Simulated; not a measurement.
Input (CCSD(T)/aug-cc-pVDZ):

Input:
```yaml
crystal:
  periodic: [false, false, false]
  atoms:
    - {symbol: C, position_ang: [-0.01425270, 0.12435824, 1.95470681]}
    - {symbol: C, position_ang: [-0.00757315, -0.19118066, 0.64278123]}
    - {symbol: C, position_ang: [-0.00245344, -0.56690684, -0.56877122]}
    - {symbol: C, position_ang: [0.01816492, 0.29533709, -1.79293461]}
    - {symbol: H, position_ang: [-0.94020781, 0.24704578, 2.51109267]}
    - {symbol: H, position_ang: [0.90535390, 0.22409239, 2.52600983]}
    - {symbol: H, position_ang: [0.03014765, 1.38655717, -1.59635947]}
    - {symbol: H, position_ang: [0.89256220, 0.07548540, -2.42067109]}
    - {symbol: H, position_ang: [-0.85116970, 0.09717232, -2.43476519]}
basis:
  gaussian:
    orbitals: aug-cc-pVDZ
total_charge: -1
magnetization: {spin_polarized: false}
correlation: {method: ccsd_t, electrons: outside_noble_gas}
```

Output:

```
WARN dft: RAYON_NUM_THREADS=4 ignored (pool sized by the plan → 4); use --threads N
Functional definition: HF
integrals: 0.33 GiB planned
1375 factors; integrals over basis functions are off by at most 8.7e-4 eV
mean field: 0.50 GiB planned
mean field evaluation 1: about -4195.9166 eV, gradient 2.5e1 eV
mean field evaluation 2: about -4195.9169 eV, gradient 2.5e1 eV
mean field evaluation 4: about -4198.1570 eV, gradient 3.1e0 eV
mean field evaluation 8: about -4198.2081 eV, gradient 1.6e-1 eV
mean field evaluation 16: about -4198.2024 eV, gradient 6.6e-1 eV
mean field -4198.20850303 eV, -154.2813168383 hartree, gradient 2.0e-6 eV, S^2 0.000000; 0 other end points of the search recorded, 0 dependent functions left out
4 core orbitals not correlated
reference -4198.20850303 eV, -154.2813168383 hartree; 11, 11 occupied and 122, 122 virtual orbitals, 1375 factors
second order -15.56864408 eV of doubles, -0.00000000 eV of singles
coupled cluster: 0.75 GiB planned
cycle   1  -15.92763460 eV  change   -3.6e-1 eV  update   1.1e-1
cycle   2  -16.39142954 eV  change   -4.6e-1 eV  update   3.4e-2
cycle   3  -16.51697734 eV  change   -1.3e-1 eV  update   2.1e-2
cycle   4  -16.51748702 eV  change   -5.1e-4 eV  update   7.4e-3
cycle   5  -16.51410434 eV  change    3.4e-3 eV  update   4.8e-3
cycle   6  -16.51431477 eV  change   -2.1e-4 eV  update   2.1e-3
cycle   7  -16.51381560 eV  change    5.0e-4 eV  update   1.1e-3
cycle   8  -16.51364693 eV  change    1.7e-4 eV  update   5.3e-4
cycle   9  -16.51373906 eV  change   -9.2e-5 eV  update   2.4e-4
cycle  10  -16.51380181 eV  change   -6.3e-5 eV  update   1.2e-4
cycle  11  -16.51372052 eV  change    8.1e-5 eV  update   6.5e-5
cycle  12  -16.51374699 eV  change   -2.6e-5 eV  update   3.5e-5
cycle  13  -16.51374864 eV  change   -1.7e-6 eV  update   1.8e-5
perturbative correction -0.75500565 eV, -0.0277459457 hartree
Total energy: -4215.47725731 eV, -154.9159318532 hartree
```
